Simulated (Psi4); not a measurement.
**AlH2ClF− (SMILES [F][AlH2-][Cl]) in Psi4**

Aim: a single-point energy of AlH2ClF−.

The results are computed with Psi4 1.11.

## (1) The system as given

AlH2ClF−: 5 atoms, total charge -1, spin state singlet. SMILES: `[F][AlH2-][Cl]`. Geometry: a GFN2-xTB relaxation, a rough one for these elements and not checked as a minimum.

Bond lengths: F1–Al2 1.693 Å, Al2–Cl3 2.112 Å, Al2–H4 1.585 Å, Al2–H5 1.585 Å. Angles: F1–Al2–Cl3 110.6°, F1–Al2–H4 109.3°, F1–Al2–H5 109.3°, Cl3–Al2–H4 107.1°, Cl3–Al2–H5 107.2°, H4–Al2–H5 113.5°.

## (2) The input as written

The input, job.inp:

```
memory 1600 MB

molecule geom {
  -1 1
  F     -1.193270     0.114160     1.228710
  Al    -0.086940     0.062310    -0.052380
  Cl     1.653880    -0.992940     0.511330
  H     -0.732650    -0.721820    -1.269020
  H      0.358980     1.538300    -0.418630
  symmetry c1
}

set {
  basis def2-SVP
  restricted_docc [18]
  mcscf_type conv
  mcscf_algorithm ts
  mcscf_maxiter 60
  active [5]
  scf_type pk
  nat_orbs true
  mcscf_r_convergence 0.0001
  mcscf_e_convergence 1e-07
  s_orthogonalization lowdin
}

e_tot, wfn = energy('casscf', return_wfn=True)
```

Command:

```sh
psi4 job.inp job.out -n 1
```

job.out:

```text
Psi4 1.11 release

RuntimeError:
Fatal Error: LOWDIN is not a valid choice

Printing out the relevant lines from the Psithon --> Python processed input file:
    core.set_global_option("ACTIVE", [5])
    core.set_global_option("SCF_TYPE", "pk")
    core.set_global_option("NAT_ORBS", "true")
    core.set_global_option("MCSCF_R_CONVERGENCE", 0.0001)
    core.set_global_option("MCSCF_E_CONVERGENCE", 1e-07)
--> core.set_global_option("S_ORTHOGONALIZATION", "lowdin")
    e_tot, wfn = energy('casscf', return_wfn=True)

!----------------------------------------------------------------------------------!
!                                                                                  !
! Fatal Error: LOWDIN is not a valid choice                                        !
!                                                                                  !
!----------------------------------------------------------------------------------!

    Psi4 run time: 0:00:00.03
```

Run time: 0.99 s. Hardware: 1 thread of INTEL XEON PLATINUM 8581C at 2.10GHz (Emerald Rapids), shared host; peak memory 0.14 GiB.

## (3) What went wrong

The input was rejected.

The telling line is `Fatal Error: LOWDIN is not a valid choice`. What is wrong: an option has a value that the program doesn't accept. To mend it: s orthogonalization at its default in place of lowdin.
